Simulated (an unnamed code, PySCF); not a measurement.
Stretching the N1–H2 bond in NH3 (SMILES N) (multiplicity 1 held, fragments rigid). Energies count from the point at 1.014 Å.
Geometry at that point (charge 0, multiplicity 1):
| atom | x (Å) | y (Å) | z (Å) |
|---|---|---|---|
| N | 0.0004 | -0.0009 | 0.1116 |
| H | -0.5856 | -0.7374 | -0.2646 |
| H | -0.3489 | 0.8782 | -0.2523 |
| H | 0.9319 | -0.1345 | -0.2646 |

R- and RO- levels are restricted; in cc, def2 and unpolarised 6-31G sets they are followed outwards from rest. Unrestricted levels (U-) break spin symmetry where that is lower. Levels need not reach the same state.

Cores are frozen in the correlated methods. Rows in 3-21G, 6-31G* carry no dispersion term and start afresh at each structure (6-31G* with six Cartesian d functions). MP2/6-31G* freezes PySCF's default core.

Run with the unnamed code with Gaussian orbitals; PySCF for 3-21G rows, 6-31G* rows.

### Question
One of these levels gives 650.1 kJ/mol for the energy at R = 3.243 Å. Name it.
(A) R-MP2/6-31G*
(B) U-MP2/cc-pVTZ
(C) R-HF/3-21G
(D) R-r2SCAN/cc-pVTZ

### Answer
D, R-r2SCAN/cc-pVTZ. The others give 902.0 (R-HF/3-21G), 566.0 (R-MP2/6-31G*), 479.5 (U-MP2/cc-pVTZ)

Doubts at one or more of the structures used: a restricted determinant that unrestricted orbitals would lower (R-HF/3-21G, R-r2SCAN/cc-pVTZ, R-MP2/6-31G*); a spin-contaminated determinant (U-MP2/cc-pVTZ).
